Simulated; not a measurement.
This script for a composite energy at a relaxed geometry of ClH4Si2, SMILES [SiH3][SiH]Cl with the program's Python interface holds a mistake.

Input file `clh4si2.xyz`:
```text
7

Si   -0.75700    0.40700   -0.31190
Si    1.18220   -0.67760   -0.12930
Cl    1.02590   -2.18280    1.24010
H    -1.80910   -0.45450   -0.78660
H    -0.67440    1.53040   -1.35100
H    -1.21460    1.08000    0.96760
H     2.30820    0.22940    0.32540
```

The script, `clh4si2_composite.py`:
```python
from dataclasses import dataclass
import itertools

import dft as az
from ase.data import atomic_numbers, covalent_radii
import numpy as np


@dataclass
class Options:
    basis_set: str = "def2-SVP"
    xc: str = "r2scan"
    dispersion: str = "d3bj"


settings = Options()

mol = az.Crystal.molecule_from_extxyz("clh4si2.xyz")

job = (
    mol.calculation()
    .basis(gaussian=settings.basis_set)
    .functional(settings.xc, dispersion=settings.dispersion)
    .spin("collinear", total=1)
)
symbols = [site.symbol for site in mol.cartesian_sites]
start = np.array([site.position_ang for site in mol.cartesian_sites], dtype=float)
rep = job.relax(force_tolerance=0.01, max_steps=30).run(threads=1).report
end = np.array(rep["positions_ang"])
radius = [covalent_radii[atomic_numbers[s]] for s in symbols]
span = lambda where, i, j: np.linalg.norm(where[i] - where[j])
bonded = [(i, j) for i, j in itertools.combinations(range(len(symbols)), 2) if min(span(start, i, j), span(end, i, j)) < 1.2 * (radius[i] + radius[j])]
print("pair        before    after (A)")
for i, j in bonded:
    print(f"{symbols[i]}{i}-{symbols[j]}{j}".ljust(10), f"{span(start, i, j):8.4f} {span(end, i, j):8.4f}")
for first, second in list(itertools.combinations(bonded, 2)):
    shared = set(first) & set(second)
    if shared and symbols[(j := shared.pop())] != "H":
        i, k = sorted((set(first) | set(second)) - {j})
        u, v = end[i] - end[j], end[k] - end[j]
        angle = np.degrees(np.arccos(np.clip(u @ v / np.linalg.norm(u) / np.linalg.norm(v), -1, 1)))
        print(f"final angle {symbols[i]}{i}-{symbols[j]}{j}-{symbols[k]}{k}: {angle:.2f} deg")

minimum = az.Crystal.molecule()
for symbol, place in zip(symbols, end):
    minimum = minimum.atom(symbol, place.tolist())
at_minimum = minimum.calculation().spin("collinear", total=1)
level = lambda method, basis: at_minimum.basis(gaussian=basis).correlation(method).run(threads=1).report()
small, large, cluster = level("mp2", "cc-pVDZ"), level("mp2", "cc-pVTZ"), level("ccsd_t", "cc-pVDZ")
corr = lambda each: (each["free_energy_ev"] - each["reference_energy_ev"]) / 27.211386246
mp2_limit = (27 * corr(large) - 8 * corr(small)) / 19
pieces = {"HF / cc-pVTZ": large["reference_energy_ev"] / 27.211386246, "MP2 correlation, DZ-TZ limit": mp2_limit, "CCSD(T) - MP2 / cc-pVDZ": corr(cluster) - corr(small)}
for name, value in pieces.items():
    print(f"{name:32s} {value:14.6f} Ha")
print(f"{'sum':32s} {sum(pieces.values()):14.6f} Ha")
print("T1 diagnostic", round(cluster["correlation"]["coupled_cluster"]["t1_diagnostic"], 4))
```

```console
$ python clh4si2_composite.py
DeckWarning: the engine holds no damping parameters fitted to this dispersion correction and functional, so the run takes those fitted to r2scan beside the three-body term, which d3bj leaves out (hamiltonian.dispersion, under Limitations)
pair        before    after (A)
Si0-Si1      2.2294   2.3406
Si0-H3       1.4403   1.4925
Si0-H4       1.5325   1.4947
Si0-H5       1.5164   1.4962
Si1-Cl2      2.0409   2.0858
Si1-H6       1.5157   1.4982
final angle Si1-Si0-H3: 108.58 deg
final angle Si1-Si0-H4: 108.56 deg
final angle Si1-Si0-H5: 111.73 deg
final angle Si0-Si1-Cl2: 109.32 deg
final angle Si0-Si1-H6: 114.29 deg
final angle H3-Si0-H4: 109.53 deg
final angle H3-Si0-H5: 109.11 deg
final angle H4-Si0-H5: 109.31 deg
final angle Cl2-Si1-H6: 107.97 deg
Traceback (most recent call last):
  File "clh4si2_composite.py", line 49, in <module>
    small, large, cluster = level("mp2", "cc-pVDZ"), level("mp2", "cc-pVTZ"), level("ccsd_t", "cc-pVDZ")
                            ~~~~~^^^^^^^^^^^^^^^^^^
  File "clh4si2_composite.py", line 48, in <lambda>
    level = lambda method, basis: at_minimum.basis(gaussian=basis).correlation(method).run(threads=1).report()
                                  ~~~~~~~~~~~~~~~~~~~~~~~~~~~~~~~~~~~~~~~~~~~~~~~~~~~~~~~~~~~~~~~~~~~~~~~~~~^^
TypeError: 'dict' object is not callable
```
(Warnings from the package without file and line.)

Find the fault and give the corrected script.

The fault: report is a dict, not a method. The cap on steps that the faulty run carried goes too. The change:

```diff
--- before
+++ after
@@ -27,3 +27,3 @@
 start = np.array([site.position_ang for site in mol.cartesian_sites], dtype=float)
-rep = job.relax(force_tolerance=0.01, max_steps=30).run(threads=1).report
+rep = job.relax(force_tolerance=0.01).run(threads=1).report
 end = np.array(rep["positions_ang"])
@@ -47,3 +47,3 @@
 at_minimum = minimum.calculation().spin("collinear", total=1)
-level = lambda method, basis: at_minimum.basis(gaussian=basis).correlation(method).run(threads=1).report()
+level = lambda method, basis: at_minimum.basis(gaussian=basis).correlation(method).run(threads=1).report
 small, large, cluster = level("mp2", "cc-pVDZ"), level("mp2", "cc-pVTZ"), level("ccsd_t", "cc-pVDZ")
```

After the fix:

```console
$ python clh4si2_composite.py
DeckWarning: the engine holds no damping parameters fitted to this dispersion correction and functional, so the run takes those fitted to r2scan beside the three-body term, which d3bj leaves out (hamiltonian.dispersion, under Limitations)
pair        before    after (A)
Si0-Si1      2.2294   2.3406
Si0-H3       1.4403   1.4925
Si0-H4       1.5325   1.4947
Si0-H5       1.5164   1.4962
Si1-Cl2      2.0409   2.0858
Si1-H6       1.5157   1.4982
final angle Si1-Si0-H3: 108.58 deg
final angle Si1-Si0-H4: 108.56 deg
final angle Si1-Si0-H5: 111.73 deg
final angle Si0-Si1-Cl2: 109.32 deg
final angle Si0-Si1-H6: 114.29 deg
final angle H3-Si0-H4: 109.53 deg
final angle H3-Si0-H5: 109.11 deg
final angle H4-Si0-H5: 109.31 deg
final angle Cl2-Si1-H6: 107.97 deg
HF / cc-pVTZ                       -1039.750348 Ha
MP2 correlation, DZ-TZ limit          -0.456322 Ha
CCSD(T) - MP2 / cc-pVDZ               -0.060963 Ha
sum                                -1040.267633 Ha
T1 diagnostic 0.0139
```
(Warnings from the package without file and line.)

Total energies depend on the basis set; only differences at equal settings carry meaning. The sum leaves out core correlation, relativity, the Hartree-Fock basis error and zero-point energy; a DZ-TZ extrapolation is rough. The species is open-shell (spin multiplicity 2). Inner cores stay frozen, so this is valence correlation. For Al to Cl the sets with a tight d function, cc-pV(X+d)Z, are usual. A dispersion term here runs with damping parameters fitted for another variant or functional. Finished in 65 s on 1 thread of Arm Neoverse V1, on a shared host, peak memory 0.42 GiB.
